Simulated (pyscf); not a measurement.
**Routes from F–CH(F)–O–SiH₃ (SMILES FC(F)O[SiH3]) + H• (SMILES [H])**

Candidate steps break at most two bonds and form at most two. Each was searched with GFN2-xTB (tblite) first. Structures and frequencies: ωB97X-D3(BJ)/def2-SVP in PySCF. Energies: ωB97M-D3(BJ)/def2-TZVP, kcal/mol, from the separated reactants, doublet surface; ΔG‡ with ideal gas, 1 atm, RRHO with modes under 100 cm⁻¹ raised to 100, one conformer, R ln 2 for chiral ones without a mode under 150 cm⁻¹.

```tsv
products	type	ΔE‡	ΔE	ΔG‡ 298 K	ΔG‡ 900 K	ν‡ (cm⁻¹)
HO–SiH₃ + F–CH•–F	substitution at O	38.4	-8.7	44.6	59.0	1757i
F–CH•–O–SiH₃ + HF	atom transfer	51.9	-11.6	58.8	73.0	1416i
```

Plain bond fissions and candidates not yet searched are not listed, and one of them may be faster. Each barrier is that of the saddle found; lower ones may exist.
